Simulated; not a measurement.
in.yaml

```yaml
crystal:
  periodic: [false, false, false]
  atoms:
    - {symbol: Si, position_ang: [0.079868, 0.033233, 1.126086]}
    - {symbol: Si, position_ang: [-0.085007, -0.072096, -1.250243]}
    - {symbol: H, position_ang: [-0.008386, 1.343305, 1.790702]}
    - {symbol: H, position_ang: [1.272426, -0.799510, 1.627278]}
    - {symbol: H, position_ang: [-1.226040, -0.818643, 1.524395]}
    - {symbol: H, position_ang: [0.105194, 1.357733, -1.482833]}
basis:
  gaussian: {orbitals: cc-pVDZ}
correlation: {method: fic_mrcisd_q, electrons: outside_noble_gas, active_space: {window: {electrons: 2, orbitals: 2}, states: [{multiplicity: 1, weights: [1, 1]}], root: 5}}
accuracy: high
scf: {omitted_lower_state_checks: [cluster_reference]}
```

```sh
$ dft run in.yaml --threads 1 --pin off --events-out ev --progress --plain --max-ram 2393MiB
```

Problem. How does this run end?

Solution. Refused. The input was made wrong on purpose (root beyond the states), so the run isn't a sound calculation of what was asked.
```
Error: the active space averages no state 5, counted from zero
```

Cost: the calculation behind this (6 atoms in its input) lasted 0.03 s of wall time on one thread of Arm Neoverse V2. The host was shared with other jobs. The program was a development build.
